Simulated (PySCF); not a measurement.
Species: C4H3F.
Atom-mapped SMILES: `[F:1][CH:2]=[C:3]1[CH:4]=[CH:5]1` (hydrogens: H6 on C2; H7 on C4; H8 on C5)

Method used: PBE0-D3(BJ)/def2-SVP geometry optimisation, gas phase (PySCF).

Entries marked ? are missing.

```json
{"coordinate": "F1–C2", "value": "?"}
{"coordinate": "C2=C3", "value": "?"}
{"coordinate": "C3–C4", "value": "1.444 Å"}
{"coordinate": "C4=C5", "value": "?"}
{"coordinate": "C3–C5", "value": "1.442 Å"}
{"coordinate": "C2–H6", "value": "1.091 Å"}
{"coordinate": "C4–H7", "value": "1.087 Å"}
{"coordinate": "C5–H8", "value": "1.087 Å"}
{"coordinate": "F1–C2–C3", "value": "?"}
{"coordinate": "F1–C2–H6", "value": "113.9°"}
{"coordinate": "C3–C2–H6", "value": "?"}
{"coordinate": "C2–C3–C4", "value": "?"}
{"coordinate": "C2–C3–C5", "value": "152.8°"}
{"coordinate": "C4–C3–C5", "value": "54.3°"}
{"coordinate": "C3–C4–C5", "value": "62.8°"}
{"coordinate": "C3–C4–H7", "value": "148.0°"}
{"coordinate": "C5–C4–H7", "value": "149.3°"}
{"coordinate": "C4–C5–H8", "value": "149.0°"}
{"coordinate": "C3–C5–C4", "value": "62.9°"}
{"coordinate": "C3–C5–H8", "value": "148.1°"}
```

Problem. Fill in the missing values.

Solution. 
- F1–C2 = 1.347 Å, drawn single (vinyl fluorine to vinylic C–F carbon); 0.05 Å above the sum of covalent radii, 1.30 Å.
- C2=C3 = 1.324 Å, drawn double (vinylic C–F carbon to fully substituted alkene carbon); 0.14 Å below the sum of covalent radii, 1.46 Å.
- C4=C5 = 1.317 Å, drawn double (both ends alkene CH carbon); 0.14 Å below the sum of covalent radii, 1.46 Å.
- F1–C2–C3 = 121.7°, at the vinylic C–F carbon; the outer atoms are 2.333 Å apart.
- C3–C2–H6 = 124.5°, at the vinylic C–F carbon; the outer atoms are 2.140 Å apart.
- C2–C3–C4 = 152.9°, at the fully substituted alkene carbon; the outer atoms are 2.691 Å apart.

Radii are Cordero's, carbon taken as 0.76, 0.73 or 0.69 Å for four, three, and two or fewer neighbours.

Whether it is a minimum is left open (no frequencies).

Cost: the PBE0-D3(BJ)/def2-SVP geometry optimisation behind this (8 atoms in its input) took 35 s (wall time) on one thread (processor not recorded).
